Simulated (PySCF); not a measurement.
Computed NMR parameters against published values

Geometry:
```tsv
atom	x (Å)	y (Å)	z (Å)
C1	-2.221	0.214	-0.674
C2	-1.087	-0.499	0.034
C3	0.256	0.129	-0.224
O4	0.467	1.056	-0.963
O5	1.220	-0.482	0.477
C6	2.531	0.024	0.300
H7	-2.050	0.242	-1.759
H8	-2.308	1.256	-0.334
H9	-3.179	-0.292	-0.487
H10	-1.013	-1.556	-0.277
H11	-1.233	-0.535	1.126
H12	3.170	-0.513	1.011
H13	2.565	1.106	0.494
H14	2.883	-0.151	-0.729
```

No solvent, one conformer, one averaged value for each set of equivalent atoms, no relativistic terms. NMR shieldings at PBE0/pcSseg-1/GIAO; structure optimised with PBE0-D3(BJ)/def2-SVP; PySCF 2.14.0 with density-fitted response routines.

Reference values: measured (solution, not stated per compound (mostly CDCl3 or CCl4); Pretsch, Buehlmann, Badertscher, Structure Determination of Organic Compounds, 4th ed. (2009)).
| atoms | quantity | reference | computed | computed, scaled |
| --- | --- | --- | --- | --- |
| C2 | δ 13C | 27.2 | 28.3 | 26.7 |
| C1 | δ 13C | 9.2 | 9.6 | 8.6 |
| H10/H11 | δ 1H | 2.32 | 2.17 | 2.26 |
| H7/H8/H9 | δ 1H | 1.15 | 1.04 | 1.19 |

Computed shifts are σ(ref) − σ with the named reference compound (TMS for H and C) calculated as an isolated molecule at the same level. The measured values may be among those fitted. Scaled to experiment by linear calibration (H and C: mostly CDCl3 data, vs TMS): 13C (scatter 1.9 ppm rms, 2.3 ppm with the 23 outliers that the fit left out); 1H (scatter 0.21 ppm rms, 0.22 ppm with the 3 outliers that the fit left out). A few per cent of atoms miss by over 2 rms, more outside the fitted compound classes.

Q: How far are the unscaled 13C shifts from the references?

A: Mean signed difference +0.75 ppm, mean absolute 0.75 ppm over 2 comparisons; the largest is +1.1 ppm at C2 (sp3 CH2 α to a carbonyl).

Q: How far are the unscaled 1H shifts from the references?

A: Mean signed difference -0.13 ppm, mean absolute 0.13 ppm over 2 comparisons; the largest is -0.15 ppm at H10/H11 (hydrogen on an sp3 CH2 α to a carbonyl).

Run time: the PBE0/pcSseg-1 NMR shielding run behind this (14 atoms in its input) took 9.2 s of wall time on one thread (processor not recorded).
